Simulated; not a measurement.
Molecular dynamics of CH4BF

input.yaml

```yaml
crystal:
  periodic: [false, false, false]
  atoms:
    - { symbol: B, position_ang: [-0.7125, 0.235397, -0.125148] }
    - { symbol: F, position_ang: [-0.173643, -0.610259, -1.540957] }
    - { symbol: C, position_ang: [0.490596, 0.265496, 0.623432] }
    - { symbol: H, position_ang: [0.325122, -0.885806, -0.668033] }
    - { symbol: H, position_ang: [-1.886506, 0.296856, -0.192762] }
    - { symbol: H, position_ang: [0.465163, 0.382857, 1.702162] }
    - { symbol: H, position_ang: [1.491665, 0.31546, 0.201404] }
basis:
  gaussian: { orbitals: def2-TZVP }
hamiltonian:
  xc: r2scan
  dispersion: d4
md:
  timestep: 0.5
  n_steps: 200
  ensemble: nve
  temperature: 100.0
  initial_velocities: maxwell_boltzmann
  seed: 6666
```

Launched with:

```bash
$ dft run input.yaml --threads 4 --pin off --max-ram 5120MiB --backend cpu --events-out ev --progress --plain --runs-dir out
```

It starts at the highest image of a converged band. Of that band: Neighbouring images differ by up to 1.8 eV, so the band resolves the path poorly. A vibrational analysis at the climbing image gives one clearly imaginary mode, 613i cm⁻¹: a first-order saddle point.

Output, in part (step lines, the closing report, with atoms numbered from 0):

```
md step     0: t =     0.00 fs  T =   100.0 K  F+E_penalty+E_count = -4492.81151279 eV  E_kin = 0.064630 eV  conserved = -4492.74688279 eV  (29 SCF iters)
md step     1: t =     0.50 fs  T =    95.8 K  F+E_penalty+E_count = -4492.80878779 eV  E_kin = 0.061934 eV  conserved = -4492.74685345 eV  (34 SCF iters)
md step     2: t =     1.00 fs  T =    84.4 K  F+E_penalty+E_count = -4492.80124761 eV  E_kin = 0.054521 eV  conserved = -4492.74672680 eV  (33 SCF iters)
md step     3: t =     1.50 fs  T =    68.7 K  F+E_penalty+E_count = -4492.79094738 eV  E_kin = 0.044409 eV  conserved = -4492.74653843 eV  (33 SCF iters)
md step     4: t =     2.00 fs  T =    53.4 K  F+E_penalty+E_count = -4492.78086603 eV  E_kin = 0.034510 eV  conserved = -4492.74635620 eV  (32 SCF iters)
md step     5: t =     2.50 fs  T =    42.7 K  F+E_penalty+E_count = -4492.77385560 eV  E_kin = 0.027604 eV  conserved = -4492.74625144 eV  (34 SCF iters)
md step     6: t =     3.00 fs  T =    39.1 K  F+E_penalty+E_count = -4492.77155372 eV  E_kin = 0.025292 eV  conserved = -4492.74626208 eV  (34 SCF iters)
md step     7: t =     3.50 fs  T =    42.4 K  F+E_penalty+E_count = -4492.77380771 eV  E_kin = 0.027435 eV  conserved = -4492.74637273 eV  (34 SCF iters)
[... lines left out ...]
Total energy: -4494.07772956 eV, -165.1543103662 hartree
Atom 0 at    -0.786853     0.124091    -0.334389 Å, force     4.601986    -2.356122    -1.677490 eV/Å
Atom 1 at    -0.231545    -0.485623    -1.473775 Å, force    -0.594116    -0.126958     0.432224 eV/Å
Atom 2 at     0.597190     0.062993     0.632804 Å, force    -2.441902     3.358273     1.349124 eV/Å
Atom 3 at     0.959255    -0.646813     1.392963 Å, force     0.316204    -1.196522    -1.878988 eV/Å
Atom 4 at    -1.714740     0.526064    -0.903772 Å, force    -1.637627     1.106420     1.463068 eV/Å
Atom 5 at     0.597557     0.766626     1.492735 Å, force    -0.963126     0.878021    -0.246743 eV/Å
Atom 6 at     1.171920     0.721010    -0.073118 Å, force     0.718580    -1.663113     0.558805 eV/Å
Dipole moment:    -0.039066     0.154754     0.332113 e Å
```

The steps, from the saved trajectory:

```csv
time (fs),T (K),potential energy less start (eV),conserved less start (meV/atom)
0.0,100,0.000,0.00
3.0,39,0.040,0.09
6.0,63,0.024,0.03
9.0,52,0.031,0.06
12.0,68,0.021,0.08
15.0,224,-0.080,0.07
18.0,702,-0.387,0.28
21.0,2355,-1.460,-0.34
24.0,3754,-2.364,-0.36
27.0,3797,-2.392,-0.31
30.0,2847,-1.776,-0.10
33.0,3445,-2.164,-0.29
36.0,3314,-2.070,1.04
39.0,3544,-2.231,-0.78
42.0,1899,-1.160,0.41
45.0,3140,-1.975,-1.45
48.0,1852,-1.131,0.13
51.0,1517,-0.915,0.07
54.0,1544,-0.931,0.29
57.0,3880,-2.454,-1.54
60.0,3545,-2.229,-0.34
63.0,3102,-1.941,-0.10
66.0,2510,-1.558,-0.04
69.0,3310,-2.083,-1.10
72.0,2190,-1.350,0.10
75.0,2387,-1.479,-0.15
78.0,2637,-1.641,-0.23
81.0,3200,-2.006,-0.34
84.0,3170,-1.986,-0.33
87.0,2642,-1.643,0.01
90.0,3407,-2.142,-0.63
93.0,3495,-2.196,-0.30
96.0,2827,-1.766,-0.56
99.0,2003,-1.232,-0.37
```

All steps were run. The conserved energy stayed within 2.2 meV per atom of its start (net change -0.87 meV per atom), so the integration is sound. The kinetic energy rose, since the run started high on the potential surface and went downhill. A run of 0.1 ps of so small a system gives no equilibrium averages. The orbitals stay closed-shell, which can raise the energy where a bond breaks towards radicals; this wasn't checked here.

Between its relaxed ends the band would form F2–H4 and break B1–F2, C3–H4. These pairs go: F2–H4 1.04 → 3.11 Å, B1–F2 1.74 → 1.41 Å, C3–H4 1.74 → 1.10 Å. In the last frame they stand as before the step (other bonds may differ from the relaxed reactants and products). These pairs come and go: their bonding changes 12 times, last at 80 of 100 fs, so the outcome isn't settled. It ends as one piece, CH4BF. Pairs count as bonded within 1.25 times the sum of covalent radii (0.12 Å more for H–H).

Last frame:

```xyz
7
Properties=species:S:1:pos:R:3
B -0.787 0.124 -0.334
F -0.232 -0.486 -1.474
C 0.597 0.063 0.633
H 0.959 -0.647 1.393
H -1.715 0.526 -0.904
H 0.598 0.767 1.493
H 1.172 0.721 -0.073
```

Time of the run: 5.1 min on 4 threads of Arm Neoverse N1, on a shared host, peak memory 0.18 GiB.
